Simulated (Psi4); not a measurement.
# wB97X-D/def2-QZVPD (density fitting, sweep point 6) run of [C3H3]+ (SMILES c1c[cH+]1)

Aim: the vertical singlet–triplet gap of [C3H3]+ at wB97X-D/def2-QZVPD (density fitting, sweep point 6), from 2 runs. The job is set up through a Python script.

The calculation is run with Psi4 1.11.

### Step 1. Starting point

[C3H3]+ has 6 atoms, charge +1, and is taken as a singlet. As SMILES, `c1c[cH+]1`. The shape is that of a GFN2-xTB optimisation.

Bond lengths: C1–C2 1.378 Å, C1–C3 1.378 Å, C2–C3 1.378 Å, C1–H4 1.073 Å, C2–H5 1.073 Å, C3–H6 1.074 Å. Angles: C1–C2–C3 60.0°, C2–C1–C3 60.0°, C1–C3–C2 60.0°, C1–C2–H5 150.2°, C3–C2–H5 149.8°, C2–C1–H4 149.9°, C3–C1–H4 150.0°, C1–C3–H6 149.9°, C2–C3–H6 150.1°.

### Step 2. A single-point energy at wB97X-D/def2-QZVPD (density fitting, sweep point 6)

The input, calc.py:

```python
import psi4

psi4.set_memory(1600000000)
psi4.set_num_threads(1)
psi4.set_output_file('psi4.out', False)

molecule = psi4.geometry("""
1 1
C     -0.725910    -0.089840    -0.313190
C      0.609880     0.210450    -0.465460
C      0.115570    -0.120790     0.777310
H     -1.705470    -0.208980    -0.735780
H      1.435560     0.494820    -1.089740
H      0.270370    -0.285670     1.826850
units angstrom
symmetry c1
""")

psi4.set_options({
    'basis': 'def2-QZVPD',
    'puream': True,
    'scf_type': 'df',
    'dft_radial_points': 99,
    'dft_spherical_points': 590,
})

E, wfn = psi4.energy("wb97x-d", return_wfn=True)
print('E =', round(E, 9))
```

The run is started by

```console
python calc.py
```

psi4.out:

```text
Psi4 1.11 release

   => Loading Basis Set <=

    Name: DEF2-QZVPD
    Role: ORBITAL
    Keyword: BASIS

   => WB97X-D: Empirical Dispersion <=

    Chai and Head-Gordon Dispersion Correction

        s6 =       1.000000

         ---------------------------------------------------------
                                   SCF
                              RKS Reference
                        1 Threads,   1525 MiB Core
         ---------------------------------------------------------

  ==> Geometry <==

    Molecular point group: c1
    Full point group: C1

    Geometry (in Angstrom), charge = 1, multiplicity = 1:

       Center              X                  Y                   Z               Mass
    ------------   -----------------  -----------------  -----------------  -----------------
         C           -0.725780426699    -0.089789039143    -0.312812289079    12.000000000000
         C            0.610009573301     0.210500960857    -0.465082289079    12.000000000000
         C            0.115699573301    -0.120739039143     0.777687710921    12.000000000000
         H           -1.705340426699    -0.208929039143    -0.735402289079     1.007825032230
         H            1.435689573301     0.494870960857    -1.089362289079     1.007825032230
         H            0.270499573301    -0.285619039143     1.827227710921     1.007825032230

  Running in c1 symmetry.

  Rotational constants: A =      1.01136  B =      1.01122  C =      0.50565 [cm^-1]
  Rotational constants: A =  30319.73879  B =  30315.68179  C =  15158.85906 [MHz]
  Nuclear repulsion =   58.886584929216035

  Charge       = 1
  Multiplicity = 1
  Electrons    = 20
  Nalpha       = 10
  Nbeta        = 10

  ==> Algorithm <==

  SCF Algorithm Type is DF.
  DIIS enabled.
  MOM disabled.
  Fractional occupation disabled.
  Guess Type is SAD.
  Energy threshold   = 1.00e-06
  Density threshold  = 1.00e-06
  Integral threshold = 1.00e-12

  ==> Primary Basis <==

  Basis Set: DEF2-QZVPD
    Blend: DEF2-QZVPD
    Number of shells: 90
    Number of basis functions: 288
    Number of Cartesian functions: 351
    Spherical Harmonics?: true
    Max angular momentum: 4

  ==> DFT Potential <==

   => LibXC <=

    Version 7.1.2

   => Composite Functional: WB97X-D <=

    wB97X-D Hyb-GGA Exchange-Correlation Functional

    Deriv               =              1
    GGA                 =           TRUE
    Meta                =          FALSE

    Exchange Hybrid     =           TRUE
    MP2 Hybrid          =          FALSE

   => Exchange-Correlation Functionals <=

    1.0000   wB97X-D range-separated functional

   => Exact (HF) Exchange <=

    0.7780            HF,LR [omega = 0.2000]
    0.2220               HF

   => LibXC Density Thresholds  <==

    XC_HYB_GGA_XC_WB97X_D:  1.00E-14

   => Molecular Quadrature <=

    Radial Scheme          =       TREUTLER
    Pruning Scheme         =           NONE
    Nuclear Scheme         =       TREUTLER

    Blocking Scheme        =         OCTREE
    BS radius alpha        =              1
    Pruning alpha          =              1
    Radial Points          =             99
    Spherical Points       =            590
    Total Points           =         338740
    Total Blocks           =           2510
    Max Points             =            256
    Max Functions          =            288
    Weights Tolerance      =       1.00E-15

   => Loading Basis Set <=

    Name: (DEF2-QZVPD AUX)
    Role: JKFIT
    Keyword: DF_BASIS_SCF

  ==> Integral Setup <==

  DFHelper Memory: AOs need 0.530 GiB; user supplied 0.530 GiB.
  SCF_SUBTYPE=INCORE selected. In-core MEM_DF algorithm will be used.
  Using in-core AOs.

  ==> MemDFJK: Density-Fitted J/K Matrices <==

    J tasked:                   Yes
    K tasked:                   Yes
    wK tasked:                  Yes
    Omega:                2.000E-01
    Memory [MiB]:               542
    Algorithm:                 Core
    Schwarz Cutoff:           1E-12
    Mask sparsity (%):       1.0368
    Fitting Condition:        1E-10

   => Auxiliary Basis Set <=

  Basis Set: (DEF2-QZVPD AUX)
    Blend: DEF2-UNIVERSAL-JKFIT
    Number of shells: 93
    Number of basis functions: 279
    Number of Cartesian functions: 327
    Spherical Harmonics?: true
    Max angular momentum: 4

  Cached 25.0% of DFT collocation blocks in 0.594 [GiB].

  Minimum eigenvalue in the overlap matrix is 6.8749128285E-07.
  Reciprocal condition number of the overlap matrix is 6.0176843919E-08.
    Using symmetric orthogonalization.

  ==> Pre-Iterations <==

  SCF Guess: Superposition of Atomic Densities via on-the-fly atomic UHF (no occupation information).

   -------------------------
    Irrep   Nso     Nmo
   -------------------------
     A        288     288
   -------------------------
    Total     288     288
   -------------------------

  ==> Iterations <==

                           Total Energy        Delta E     RMS |[F,P]|

   @DF-RKS iter SAD:  -115.43104405721580   -1.15431e+02   0.00000e+00
   @DF-RKS iter   1:  -115.68432478417959   -2.53281e-01   1.22297e-03 ADIIS/DIIS
   @DF-RKS iter   2:  -115.72381100384167   -3.94862e-02   6.14196e-04 ADIIS/DIIS
   @DF-RKS iter   3:  -115.73785443596525   -1.40434e-02   6.52201e-05 DIIS
   @DF-RKS iter   4:  -115.73805647893998   -2.02043e-04   4.49632e-06 DIIS
   @DF-RKS iter   5:  -115.73805784119273   -1.36225e-06   5.94134e-07 DIIS
   @DF-RKS iter   6:  -115.73805785785781   -1.66651e-08   2.86631e-07 DIIS
  Energy and wave function converged.

  ==> Post-Iterations <==

   Electrons on quadrature grid:
      Ntotal   =   19.9999999484 ; deviation = -5.161e-08

    Orbital Energies [Eh]
    ---------------------

    Doubly Occupied:

       1A    -10.628069     2A    -10.627043     3A    -10.626995
       4A     -1.309935     5A     -0.953035     6A     -0.952931
       7A     -0.890238     8A     -0.740062     9A     -0.720461
      10A     -0.720130

    Virtual:

      11A     -0.218545    12A     -0.218501    13A     -0.090480
      14A     -0.082155    15A     -0.082096    16A     -0.053437
      17A     -0.022482    18A     -0.018317    19A     -0.001090
      20A     -0.001003    21A      0.022435    22A      0.022562
      23A      0.045092    24A      0.053822    25A      0.053855
      26A      0.088173    27A      0.104583    28A      0.104623
      29A      0.107254    30A      0.107324    31A      0.113212
      32A      0.127114    33A      0.141703    34A      0.169716
      35A      0.169787    36A      0.194116    37A      0.194153
      38A      0.221535    39A      0.233422    40A      0.233505
      41A      0.246556    42A      0.246623    43A      0.250922
      44A      0.251124    45A      0.253022    46A      0.253370
      47A      0.307150    48A      0.307168    49A      0.315720
      50A      0.315778    51A      0.321203    52A      0.352861
      53A      0.372975    54A      0.397317    55A      0.406813
      56A      0.406825    57A      0.449491    58A      0.449522
      59A      0.481152    60A      0.488150    61A      0.488171
      62A      0.519007    63A      0.519364    64A      0.558647
      65A      0.622277    66A      0.622358    67A      0.622889
      68A      0.634293    69A      0.634328    70A      0.673745
      71A      0.742253    72A      0.742262    73A      0.754758
      74A      0.769218    75A      0.788489    76A      0.788700
      77A      0.847218    78A      0.847306    79A      0.885602
      80A      0.935672    81A      0.949087    82A      0.949487
      83A      1.041704    84A      1.041760    85A      1.051241
      86A      1.056855    87A      1.081581    88A      1.082280
      89A      1.156072    90A      1.156237    91A      1.280266
      92A      1.305332    93A      1.305399    94A      1.347631
      95A      1.421275    96A      1.472676    97A      1.472698
      98A      1.540795    99A      1.636946   100A      1.637241
     101A      1.647226   102A      1.663387   103A      1.663485
     104A      1.700717   105A      1.744114   106A      1.744422
     107A      1.837855   108A      1.837946   109A      1.841508
     110A      1.841687   111A      1.862121   112A      1.880066
     113A      1.881108   114A      1.956667   115A      2.013889
     116A      2.029346   117A      2.096948   118A      2.097391
     119A      2.150422   120A      2.162885   121A      2.163394
     122A      2.175159   123A      2.303073   124A      2.303922
     125A      2.311701   126A      2.311847   127A      2.337954
     128A      2.354831   129A      2.355943   130A      2.418796
     131A      2.440404   132A      2.440450   133A      2.446018
     134A      2.455511   135A      2.455571   136A      2.581461
     137A      2.582251   138A      2.659223   139A      2.659879
     140A      2.663384   141A      2.675526   142A      2.687625
     143A      2.743234   144A      2.743478   145A      2.940064
     146A      3.061640   147A      3.061759   148A      3.109351
     149A      3.187275   150A      3.244144   151A      3.244413
     152A      3.268771   153A      3.299664   154A      3.299718
     155A      3.576396   156A      3.651031   157A      3.651751
     158A      3.959653   159A      3.960167   160A      3.984052
     161A      4.048094   162A      4.049544   163A      4.160237
     164A      4.210662   165A      4.210915   166A      4.526132
     167A      4.527730   168A      4.556190   169A      4.556282
     170A      4.615935   171A      4.615973   172A      4.616946
     173A      4.698982   174A      4.855508   175A      4.938873
     176A      4.940137   177A      5.127284   178A      5.171510
     179A      5.171849   180A      5.224145   181A      5.252109
     182A      5.252206   183A      5.343327   184A      5.343945
     185A      5.362470   186A      5.363530   187A      5.373249
     188A      5.529820   189A      5.575565   190A      5.641903
     191A      5.656509   192A      5.657354   193A      5.681191
     194A      5.682394   195A      5.709961   196A      5.710818
     197A      5.749895   198A      5.750282   199A      5.814000
     200A      5.827997   201A      5.828555   202A      5.914890
     203A      5.915307   204A      5.920667   205A      5.983599
     206A      6.034864   207A      6.036062   208A      6.084590
     209A      6.090728   210A      6.091481   211A      6.197011
     212A      6.197258   213A      6.242342   214A      6.299944
     215A      6.395522   216A      6.395670   217A      6.459723
     218A      6.460695   219A      6.509066   220A      6.724959
     221A      6.725596   222A      6.732890   223A      6.851106
     224A      6.851382   225A      6.873697   226A      6.955329
     227A      7.002928   228A      7.003901   229A      7.201124
     230A      7.210593   231A      7.240000   232A      7.240045
     233A      7.479571   234A      7.479670   235A      7.488082
     236A      7.503172   237A      7.527759   238A      7.562262
     239A      7.563061   240A      7.667791   241A      7.724588
     242A      7.726289   243A      7.785492   244A      7.806973
     245A      7.809255   246A      7.809499   247A      7.877642
     248A      7.877711   249A      7.893740   250A      7.894097
     251A      8.003493   252A      8.005195   253A      8.146429
     254A      8.339468   255A      8.341833   256A      8.376295
     257A      8.376356   258A      8.486492   259A      8.724099
     260A      8.724636   261A      8.861839   262A      8.864893
     263A      8.866399   264A      8.983416   265A      9.105659
     266A      9.180909   267A      9.182346   268A      9.920053
     269A     10.124196   270A     10.181974   271A     10.183350
     272A     10.200205   273A     10.676357   274A     10.678005
     275A     10.770892   276A     10.774286   277A     11.394384
     278A     11.395555   279A     11.439871   280A     12.850757
     281A     13.007749   282A     13.008282   283A     28.290523
     284A     29.729998   285A     29.735136   286A    147.395632
     287A    148.883966   288A    148.889723

    Final Occupation by Irrep:
              A
    DOCC [    10 ]
    NA   [    10 ]
    NB   [    10 ]

  @DF-RKS Final Energy:  -115.73805785785781

   => Energetics <=

    Nuclear Repulsion Energy =             58.8865849292160348
    One-Electron Energy =                -264.9652051134230533
    Two-Electron Energy =                 102.0298567375456997
    DFT Exchange-Correlation Energy =     -11.6885158540998546
    Empirical Dispersion Energy =          -0.0007785570966367
    VV10 Nonlocal Energy =                  0.0000000000000000
    Total Energy =                       -115.7380578578578110

Computation Completed

Properties will be evaluated at   0.000000,   0.000000,   0.000000 [a0]

Properties computed using the SCF density matrix

 Multipole Moments:

 ------------------------------------------------------------------------------------
     Multipole            Electronic (a.u.)      Nuclear  (a.u.)        Total (a.u.)
 ------------------------------------------------------------------------------------

 L = 1.  Multiply by 2.5417464519 to convert [e a0] to [Debye]
 Dipole X            :         -0.0003685            0.0007956            0.0004272
 Dipole Y            :         -0.0002348            0.0003027            0.0000679
 Dipole Z            :         -0.0011978            0.0023091            0.0011113
 Magnitude           :                                                    0.0011925

 ------------------------------------------------------------------------------------

	total time  =         33 seconds =       0.55 minutes
```

On the terminal:

```text
E = -115.738057858
```

Run time: 34 s. Hardware: 1 thread of AMD EPYC 9R45 (Zen 5), shared host; peak memory 1.4 GiB.

(Continued in part 2 of 2.)
